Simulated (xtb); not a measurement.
The xtb input:
```
$ xtb mol.xyz --gfn 2 --chrg 1 --uhf 3 --json

# file mol.xyz
9

C      0.00099851     1.16873097    -0.19848430
O     -0.01628759     0.00218327     0.58181294
C      0.00986179    -1.17018674    -0.18945932
H     -0.02161777     2.00849292     0.49284563
H      0.90959852     1.22471949    -0.81180039
H     -0.87229477     1.21777466    -0.86165763
H     -0.00640972    -2.00473598     0.50833112
H     -0.86301533    -1.23096373    -0.85220890
H      0.91887796    -1.22401890    -0.80235166
```

What does this run give for the partial charges in atom order, total energy?


```json
{
  "partial_charges_in_atom_order": "C1 -0.08, O2 -0.09, C3 -0.08, H4 0.20, H5 0.21, H6 0.21, H7 0.20, H8 0.21, H9 0.21",
  "total_energy": "-10.3686 Eh"
}
```
